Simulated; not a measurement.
Molecule: sum formula HOF₂, charge 1, multiplicity 1. It need not be the lowest isomer of its formula. 
Structure (B3LYP-D3(BJ)/def2-TZVP minimum search):
```xyz
4

F     -0.0223     1.1178    -0.2910
O      0.1853    -0.0026     0.5040
F     -0.0746    -1.1175    -0.2833
H     -0.6103     0.0182     1.1366
```
Charge +1, spin multiplicity 1.

Basis-set convergence of Hartree-Fock and CCSD correlation energies (hartree) with the program. Valence correlation only, unless marked. Spin-orbit coupling is left out. No relativistic terms.

```csv
basis,functions,E(HF),"E(corr, CCSD)"
cc-pVDZ,-,-273.63911,-0.60236
cc-pVTZ,104,-273.74070,-0.76588
cc-pVQZ,195,-273.76377,-0.82304
```

Extrapolating the two largest sets (X = 3 and 4) as X^-3: E(corr) = (64·(-0.82304) - 27·(-0.76588))/37 = -0.8648 Eh, an estimate of the basis-set limit. The largest set recovers 95.2 % of it, the smallest 69.7 %.
